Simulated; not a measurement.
## Molecular dynamics of CH$_{2}$S

The input (input.yaml):

```yaml
crystal:
  periodic: [false, false, false]
  atoms:
    - { symbol: C, position_ang: [-0.079245, -0.047539, -0.044005] }
    - { symbol: S, position_ang: [1.331466, 0.444345, 0.546098] }
    - { symbol: H, position_ang: [-0.967601, -0.192374, 0.591267] }
    - { symbol: H, position_ang: [-0.229121, -0.264732, -1.11366] }
magnetization:
  spin_polarized: true
basis:
  gaussian: { orbitals: def2-SVP }
hamiltonian:
  xc: pbe0
  dispersion: d4
md:
  timestep: 0.5
  n_steps: 300
  ensemble: nvt_nose_hoover
  temperature: 2000.0
  initial_velocities: maxwell_boltzmann
  seed: 219206
  nose_hoover: { tau: 20.0, chain_length: 5 }
```

Command:

```bash
$ dft run input.yaml --threads 1 --pin off --max-ram 2048MiB --backend cpu --events-out ev --progress --plain --runs-dir out
```

It starts from a relaxed structure.

Output, in part (step lines, the closing report, with atoms numbered from 0):

```
md step     0: t =     0.00 fs  T =  2000.0 K  F+E_penalty+E_count = -11894.53410163 eV  E_kin = 0.517040 eV  conserved = -11894.01706163 eV  (44 SCF iters)
[... lines left out ...]
Total energy: -11894.48985668 eV, -437.1144398583 hartree
Atom 0 at    -0.082587    -0.047931    -0.045427 Å, force     1.644135     0.259669    -0.627776 eV/Å
Atom 1 at     1.330282     0.444256     0.546571 Å, force     0.031701     0.024888    -0.004578 eV/Å
Atom 2 at    -0.924538    -0.152504     0.582932 Å, force    -1.485845    -0.207251     0.872121 eV/Å
Atom 3 at    -0.194700    -0.297117    -1.103413 Å, force    -0.189991    -0.077306    -0.239767 eV/Å
Dipole moment:    -0.311260    -0.110535    -0.128865 e Å
```

The steps, from the saved trajectory:

| time (fs) | T (K) | potential energy less start (eV) | conserved less start (meV/atom) |
| --- | --- | --- | --- |
| 0.0 | 2000 | 0.000 | 0.00 |
| 5.0 | 813 | 0.316 | 1.44 |
| 10.0 | 889 | 0.316 | 0.79 |
| 15.0 | 402 | 0.495 | 2.04 |
| 20.0 | 599 | 0.556 | 3.49 |
| 25.0 | 374 | 0.737 | 2.70 |
| 30.0 | 3163 | 0.148 | -0.49 |
| 35.0 | 3139 | 0.417 | 2.87 |
| 40.0 | 2234 | 0.724 | 3.27 |
| 45.0 | 3958 | 0.346 | -1.37 |
| 50.0 | 839 | 1.201 | 4.30 |
| 55.0 | 3137 | 0.592 | 0.12 |
| 60.0 | 1732 | 0.936 | 3.95 |
| 65.0 | 3732 | 0.405 | 2.96 |
| 70.0 | 4586 | 0.106 | -0.25 |
| 75.0 | 445 | 1.133 | 3.89 |
| 80.0 | 787 | 1.001 | 6.77 |
| 85.0 | 954 | 0.852 | 3.43 |
| 90.0 | 3334 | 0.160 | -0.48 |
| 95.0 | 2300 | 0.360 | 1.85 |
| 100.0 | 2179 | 0.346 | 2.23 |
| 105.0 | 2258 | 0.212 | -0.28 |
| 110.0 | 306 | 0.654 | 2.34 |
| 115.0 | 660 | 0.462 | 2.87 |
| 120.0 | 370 | 0.400 | 1.61 |
| 125.0 | 610 | 0.251 | 0.72 |
| 130.0 | 620 | 0.191 | 0.80 |
| 135.0 | 1118 | 0.023 | -0.05 |
| 140.0 | 734 | 0.102 | 0.33 |
| 145.0 | 791 | 0.085 | 0.28 |
| 150.0 | 987 | 0.044 | 0.14 |

The run went to its last step. The conserved energy wandered by up to 8.3 meV per atom (net 0.1 meV per atom), which is poor conservation. The mean temperature of the second half is 36 % below the set value. A run of 0.15 ps of so small a system gives no equilibrium averages.

The same pairs are bonded in the first frame and the last. Pairs count as bonded within 1.25 times the sum of covalent radii (0.12 Å more for H–H).

Last frame:

```xyz
4
Properties=species:S:1:pos:R:3
C -0.083 -0.048 -0.045
S 1.330 0.444 0.547
H -0.924 -0.152 0.583
H -0.195 -0.297 -1.103
```

Run time: 4.8 min on 1 thread of Arm Neoverse V2 (shared host), peak memory 0.096 GiB.
